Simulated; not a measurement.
in.yaml

```yaml
crystal:
  periodic: [false, false, false]
  atoms:
    - {symbol: Si, position_ang: [0.000000, 0.000000, 0.000000]}
    - {symbol: O, position_ang: [0.000000, 0.000000, 2.779000]}
basis:
  gaussian: {orbitals: "6-31++G**"}
total_charge: 1
magnetization: {spin_polarized: true, initial_magnetization: 3}
hamiltonian: {xc: {name: r2SCAN}}
correlation: {method: ccsd, electrons: outside_noble_gas, diis_vectors: 12}
```

```sh
$ dft run in.yaml --threads 1 --pin off --events-out ev --progress --plain --max-ram 2393MiB
```

Roughly how long does this take on 1 thread of Intel Xeon 6975P-C, shared host, and how much host memory?

6 s wall and 0.13 GiB.

```
354 factors; integrals over basis functions are off by at most 3.3e-4 eV
mean field evaluation 1: about -9880.9205 eV, gradient 5.8e1 eV
mean field evaluation 2: about -9880.9088 eV, gradient 5.9e1 eV
mean field evaluation 4: about -9885.8058 eV, gradient 4.3e1 eV
mean field evaluation 8: about -9906.7580 eV, gradient 6.4e-1 eV
mean field evaluation 16: about -9906.7582 eV, gradient 7.1e-4 eV
mean field evaluation 32: about -9905.9231 eV, gradient 6.4e-5 eV
mean field evaluation 64: about -9906.7566 eV, gradient 1.1e-1 eV
mean field evaluation 96: about -9906.7392 eV, gradient 2.7e-1 eV
mean field evaluation 128: about -9906.1969 eV, gradient 1.1e-3 eV
mean field evaluation 160: about -9906.7582 eV, gradient 2.5e-6 eV
mean field -9906.75821513 eV, -364.0666493642 hartree, gradient 2.5e-6 eV, S^2 3.773238; 15 other end points of the search recorded, 0 dependent functions left out
6 core orbitals not correlated: weight in the atoms' cores, before any rotation towards them, 1.000 or more for the frozen orbitals, at most 0.000 for the correlated occupied ones
reference -9886.89141785 eV, -363.3365580304 hartree; 6, 3 occupied and 30, 33 virtual orbitals, 354 factors
second order -3.88195159 eV of doubles, -0.21613844 eV of singles
cycle   1  -4.55907485 eV  change   -4.7e-1 eV  update   7.6e-2
cycle   2  -4.74966757 eV  change   -1.9e-1 eV  update   3.8e-2
cycle   3  -4.86695362 eV  change   -1.2e-1 eV  update   1.6e-2
cycle   4  -4.87491808 eV  change   -8.0e-3 eV  update   5.9e-3
cycle   5  -4.87652355 eV  change   -1.6e-3 eV  update   2.8e-3
cycle   6  -4.87844334 eV  change   -1.9e-3 eV  update   1.6e-3
cycle   7  -4.87882276 eV  change   -3.8e-4 eV  update   8.4e-4
cycle   8  -4.87882759 eV  change   -4.8e-6 eV  update   5.3e-4
cycle   9  -4.87883866 eV  change   -1.1e-5 eV  update   3.1e-4
cycle  10  -4.87879730 eV  change    4.1e-5 eV  update   1.8e-4
cycle  11  -4.87876979 eV  change    2.8e-5 eV  update   1.1e-4
cycle  12  -4.87883122 eV  change   -6.1e-5 eV  update   5.5e-5
cycle  13  -4.87883760 eV  change   -6.4e-6 eV  update   2.4e-5
cycle  14  -4.87882673 eV  change    1.1e-5 eV  update   1.4e-5
cycle  15  -4.87882288 eV  change    3.9e-6 eV  update   8.7e-6
Total energy: -9891.77024073 eV, -363.5158514643 hartree
```
